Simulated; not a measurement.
Geometry (Å), basis cc-pVTZ:
```xyz
9

C     -0.01046     1.16494     0.28083
C      0.00336    -1.08563     0.35836
C      0.78120     0.05343    -0.22140
C     -0.77710     0.04332    -0.23746
H     -0.01266     2.16401    -0.13473
H     -0.00707    -1.19628     1.43925
H      0.01509    -2.02149    -0.19091
H      1.43058     0.00792    -1.08314
H     -1.40794    -0.01051    -1.11240
```

Output of a run of the program:

```
WARN dft: RAYON_NUM_THREADS=4 ignored (pool sized by the plan → 4); use --threads N
Functional definition: PBE
integrals: 0.32 GiB planned
1075 factors; integrals over basis functions are off by at most 1.1e-3 eV
mean field: 0.91 GiB planned
mean field evaluation 1: about -4210.9666 eV, gradient 4.5e1 eV
mean field evaluation 2: about -4210.9618 eV, gradient 4.5e1 eV
mean field evaluation 4: about -4221.0880 eV, gradient 4.7e0 eV
mean field evaluation 8: about -4221.1929 eV, gradient 2.0e-1 eV
mean field evaluation 16: about -4221.1931 eV, gradient 3.0e-5 eV
mean field -4221.19313740 eV, -155.1259865719 hartree, gradient 1.4e-6 eV, S^2 0.752491; 0 other end points of the search recorded, 0 dependent functions left out
4 core orbitals not correlated
reference -4197.46337467 eV, -154.2539338762 hartree; 11, 10 occupied and 175, 176 virtual orbitals, 1075 factors
Total energy: -4225.90696420 eV, -155.2992165119 hartree
```

### Question
Write an input that produces this run.

### Answer
One answer among several that fit: 
Input:
```yaml
crystal:
  periodic: [false, false, false]
  atoms:
    - {symbol: C, position_ang: [-0.01045730, 1.16494198, 0.28083334]}
    - {symbol: C, position_ang: [0.00335542, -1.08563455, 0.35835550]}
    - {symbol: C, position_ang: [0.78119601, 0.05343446, -0.22140404]}
    - {symbol: C, position_ang: [-0.77709543, 0.04331744, -0.23746258]}
    - {symbol: H, position_ang: [-0.01266110, 2.16400671, -0.13473259]}
    - {symbol: H, position_ang: [-0.00706515, -1.19627589, 1.43925234]}
    - {symbol: H, position_ang: [0.01509168, -2.02148969, -0.19091273]}
    - {symbol: H, position_ang: [1.43058472, 0.00791586, -1.08314434]}
    - {symbol: H, position_ang: [-1.40794231, -0.01051293, -1.11239601]}
basis:
  gaussian:
    orbitals: cc-pVTZ
hamiltonian:
  xc: pbe
magnetization: {spin_polarized: true, initial_magnetization: 1}
correlation: {method: rpa, electrons: outside_noble_gas}
```
